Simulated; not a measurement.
## How the elastic constant C11 of fluorite BaF₂ moves with the method

No measured value is used here.

```
level (code)     value (GPa)  cell (Å³/atom)
---------------  -----------  --------------
LDA             106           18.40
PBE            87.4           20.31
PBEsol         95.9           19.27
r²SCAN         94.0           19.80
HSE06          92.6           19.93
PBE0           93.0           19.90
```

Each level is taken at its own relaxed cell. Cutoffs differ between the levels. The program's density-functional and Hartree–Fock values are scalar-relativistic unless marked +SOC, with PAW data made under PBE.

The program is a code for electronic structure.
